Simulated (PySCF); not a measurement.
An unknown is described by computed data only.

Formula: C3H3N.

* Triplet: lowest triplet excitation (Tamm–Dancoff): 3.78 eV [TDA CAM-B3LYP/def2-SVPD]
* Rotational structure: rotational constants A, B, C: 50.602, 5.082, 4.618 GHz [GFN2-xTB]
* UV, first state: lowest singlet excitation: 6.48 eV (191 nm, f = 0.323) [TDDFT CAM-B3LYP/def2-SVPD]
* Dipole: 4.05 D [CAM-B3LYP/def2-SVPD]
* XPS: C1s 291.5, C1s 292.4, C1s 292.4, N1s 405.1 eV [ΔSCF SCAN, pcX-2 on the ionised atom, pcseg-1 elsewhere, spin-free X2C]
* Polarisability: 40.7 au [CAM-B3LYP/def2-SVPD]

The electronic properties come from PySCF, for the isolated species, density fitting. Levels stand in brackets. Isolated species at its GFN2-xTB geometry, gas phase.

Question: What is the compound? Reason from the data.

Answer: Numbering: `[CH2:1]=[CH:2][C:3]#[N:4]`. Its formula, C3H3N, gives 3 degrees of unsaturation: 0 rings and 3 π bonds in the structure found. The core levels belong to: C1s 291.5 eV, terminal =CH2 carbon [C1]; C1s 292.4 eV, alkene CH carbon [C2]; C1s 292.4 eV, nitrile carbon [C3]; N1s 405.1 eV, nitrile nitrogen [N4]. The hole state at 292.4 eV has ⟨S²⟩ = 0.82 against 0.75, so that value is less sure. S1 is mainly HOMO→LUMO (weight 0.89); the largest Löwdin shares of the orbital it empties are 0.29 on the terminal =CH2 carbon, 0.26 on the alkene CH carbon, 0.23 on the nitrile nitrogen and 0.16 on the nitrile carbon, of the orbital it fills 0.34 on the terminal =CH2 carbon, 0.26 on the alkene CH carbon, 0.14 on the nitrile nitrogen and 0.13 on the nitrile carbon. The optimised geometry has point group Cs and is an asymmetric top. Structure: `C(C#N)=C`. Computed isomers that give other values at the same levels: `[C-]#[N+]C=C` (smallest rotational constant: 4.989 GHz; this holds for the one conformer computed). The assignments are read from this structure; whether some other isomer fits the data as well wasn't checked.

Time and hardware: 3 timed runs behind this (inputs of 7 atoms) took 4.4 to 11 s of wall time each, on one thread (processor not recorded). Of these: TDDFT CAM-B3LYP/def2-SVPD, 5.4 s.
